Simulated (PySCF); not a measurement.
Positional isomers: propene methyl. Isolated molecules, 0 K electronic values unless said otherwise. One relaxed conformer stands for each flexible species; it need not be the lowest. Strings in code marks are SMILES.

These are PySCF 2.14.0 with B3LYP-D3(BJ)/def2-TZVP // PBE0-D3(BJ)/def2-TZVP values and carry that method's errors. All candidates: neutral, multiplicity 1. B3LYP has the VWN-RPA correlation part, as in Gaussian. Delta-SCF ions had no search for a lower state. Excitations are Tamm–Dancoff values on a coarser integration grid. The basis has no diffuse functions, so Rydberg states are missing or too high.

The HOMO–LUMO gap is 7.14 eV and the vertical ionisation energy (Delta-SCF) is 9.26 eV. The S1 excitation (TDA) is 6.82 eV.

**Question.** Identify which member has these values.
A. `C/C=C/C`
B. `C=C(C)C`
C. `C=CCC` (C–C–C–C torsion 120°)

**Answer.** B, `C=C(C)C`. The others give `C/C=C/C`: 7.19 eV, 9.10 eV, 7.08 eV; `C=CCC` (C–C–C–C torsion 120°): 7.29 eV, 9.64 eV, 7.37 eV
